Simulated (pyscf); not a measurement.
# Concerted two-bond exchange: O=SiH–OH (SMILES O=[SiH]O) + NH₃ (SMILES N) → HO–Si:–OH (SMILES O[Si]O) [singlet] + NH₃ (SMILES N)

Gas phase, singlet surface, charge 0. Bonds broken: Si2–H4, N6–H7. Bonds formed: O1–H7, H4–N6. Optimised with ωB97X-D3(BJ)/def2-SVP in PySCF. MP2 and CC: frozen core, UHF for open shells. ΔMP2 is the change of the MP2 total energy from the triple- to the quadruple-zeta basis.

Transition state (Å):

```xyz
9

O      0.2544    -0.5140     0.5867
Si    -1.2003    -0.8070     0.0984
O     -2.0044    -2.1495     0.6615
H     -1.2788     0.6206    -0.9453
H     -1.4897    -2.6823     1.2833
N     -0.3282     1.5430    -1.1416
H      0.3148     1.0443    -0.4827
H      0.0635     1.5823    -2.0833
H     -0.5459     2.4825    -0.8073
```

One imaginary mode, 1209i cm⁻¹; descent along it reached the two sides named, in the forms told below.

```json
[
 {"bond": "Si2–H4", "change": "breaks", "reactant side (Å)": "1.468", "saddle": "1.770", "product side": "3.7"},
 {"bond": "N6–H7", "change": "breaks", "reactant side (Å)": "1.024", "saddle": "1.047", "product side": "1.816"},
 {"bond": "O1–H7", "change": "forms", "reactant side (Å)": "2.117", "saddle": "1.891", "product side": "0.989"},
 {"bond": "H4–N6", "change": "forms", "reactant side (Å)": "2.9", "saddle": "1.339", "product side": "1.021"}
]
```

Electronic energies relative to the separated reactants (kcal/mol):

```
level                             barrier  reaction energy  reverse barrier
--------------------------------  -------  ---------------  ---------------
ωB97X-D3(BJ)/def2-TZVP               23.3             -6.8             30.1
PBE/def2-TZVP                        15.4             -6.6             22.0
r²SCAN/def2-TZVP                     19.2             -4.4             23.6
B3LYP-D3(BJ)/def2-TZVP               20.6             -7.2             27.8
PBE0-D3(BJ)/def2-TZVP                18.0             -8.2             26.2
M06-2X/def2-TZVP                     22.6            -10.5             33.1
ωB97M-D3(BJ)/def2-TZVP               22.6             -9.8             32.4
HF/def2-TZVP                         39.9             -9.9             49.8
MP2/def2-QZVPP                       25.1             -4.2             29.2
CCSD/def2-TZVPP                      28.0             -9.3             37.4
CCSD(T)/def2-TZVPP                   25.3             -8.2             33.5
CCSD(T)/def2-TZVPP + ΔMP2(QZVPP)     24.9             -8.1             33.1
```

With CCSD(T)/def2-TZVPP + ΔMP2(QZVPP) energies and thermal terms (ideal gas, 1 atm, RRHO with modes under 100 cm⁻¹ raised to 100, one conformer, R ln 2 for chiral ones without a mode under 150 cm⁻¹), in kcal/mol:

| T (K) | ΔH‡ | ΔG‡ | ΔH | ΔG |
|---|---|---|---|---|
| 298 | 24.6 | 34.6 | -6.9 | -7.1 |
| 600 | 25.0 | 44.6 | -6.6 | -7.4 |
| 900 | 25.6 | 54.2 | -6.6 | -7.9 |
| 1200 | 26.3 | 63.7 | -6.6 | -8.3 |

On the reactant side the descent ends in a complex, 5.4 kcal/mol under the separated species and 28.6 kcal/mol under the saddle at ωB97X-D3(BJ)/def2-TZVP. On the product side the descent ends in a hydrogen-bonded complex (O–H···N), 9.8 kcal/mol under the separated species and 39.9 kcal/mol under the saddle at ωB97X-D3(BJ)/def2-TZVP. The reactants may also form a dative adduct at O=SiH–OH; its energy is not given here. The same reactants have a lower exit, to H₂N–SiH(OH)–OH (barrier -16.4 kcal/mol at ωB97M-D3(BJ)/def2-TZVP, against +22.6 kcal/mol here). This is the saddle that the search found; another between the same sides may lie lower. The CCSD(T) − MP2 part came from the unnamed code, without density fitting, on the same reference.
